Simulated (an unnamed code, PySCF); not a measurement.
Gas-phase enthalpy of formation at 298 K, by the atomisation route, of CCCCCCO (SMILES; C6H14O). Each molecule is optimised on its own at B3LYP-D3(BJ)/def2-TZVP (unnamed code), one conformer each, not searched for the lowest. Valence correlation only, unless marked. Open shells are spin-unrestricted. Spin-orbit coupling is left out. No relativistic terms. CBS(X,Y): correlation extrapolated as X^-3; Hartree-Fock from the larger set. [CCSD(T)-MP2]/basis is that difference in the basis named. Thermal terms are rigid-rotor harmonic-oscillator values from B3LYP-D3(BJ) frequencies (PySCF) at 298.15 K and 1 atm. 1 Eh = 627.5095 kcal/mol.

```json
[
 {"species": "CCCCCCO", "count": "1", "E, RI-MP2/CBS(aug-cc-pVTZ,aug-cc-pVQZ)+[CCSD(T)-MP2]/aug-cc-pVTZ (unnamed code) (Eh)": "-311.92210", "E, PBE/def2-TZVPD (unnamed code) (Eh)": "-311.98752", "measured ΔHf at 0 K (kcal/mol)": "-", "H(298) - H(0) of the element (kcal/mol)": "-"},
 {"species": "C atom", "count": "6", "E, RI-MP2/CBS(aug-cc-pVTZ,aug-cc-pVQZ)+[CCSD(T)-MP2]/aug-cc-pVTZ (unnamed code) (Eh)": "-37.79159", "E, PBE/def2-TZVPD (unnamed code) (Eh)": "-37.79605", "measured ΔHf at 0 K (kcal/mol)": "169.98", "H(298) - H(0) of the element (kcal/mol)": "0.25"},
 {"species": "H atom", "count": "14", "E, RI-MP2/CBS(aug-cc-pVTZ,aug-cc-pVQZ)+[CCSD(T)-MP2]/aug-cc-pVTZ (unnamed code) (Eh)": "-0.49995", "E, PBE/def2-TZVPD (unnamed code) (Eh)": "-0.49962", "measured ΔHf at 0 K (kcal/mol)": "51.63", "H(298) - H(0) of the element (kcal/mol)": "1.01"},
 {"species": "O atom", "count": "1", "E, RI-MP2/CBS(aug-cc-pVTZ,aug-cc-pVQZ)+[CCSD(T)-MP2]/aug-cc-pVTZ (unnamed code) (Eh)": "-75.00563", "E, PBE/def2-TZVPD (unnamed code) (Eh)": "-75.01069", "measured ΔHf at 0 K (kcal/mol)": "58.99", "H(298) - H(0) of the element (kcal/mol)": "1.04"}
]
```

Molecule: zero-point energy 121.47, H(298) - H(0) 6.58 kcal/mol. The route leaves out scalar relativity and anharmonic zero-point terms, the atoms' spin-orbit terms, and in the frozen-core level the core correlation. Atomic data: G2/97 table in ASE.

Work out De, D0 and ΔHf at 0 and 298 K at both levels, and their errors against the measured value.


The atoms' values sum to 1801.69 (0 K) and 16.68 (thermal), in kcal/mol.
- RI-MP2/CBS(aug-cc-pVTZ,aug-cc-pVQZ)+[CCSD(T)-MP2]/aug-cc-pVTZ: De = 1987.72; D0 = 1987.72 - 121.47 = 1866.25; ΔHf(0 K) = 1801.69 - 1866.25 = -64.56; ΔHf(298 K) = -64.56 + 6.58 - 16.68 = -74.66; error +0.8.
- PBE/def2-TZVPD: De = 2011.70; D0 = 2011.70 - 121.47 = 1890.23; ΔHf(0 K) = 1801.69 - 1890.23 = -88.54; ΔHf(298 K) = -88.54 + 6.58 - 16.68 = -98.64; error -23.1.
Measured: -75.5 kcal/mol (CRC Handbook, as tabulated in the package chemicals). This is an older compilation, not checked against later work.
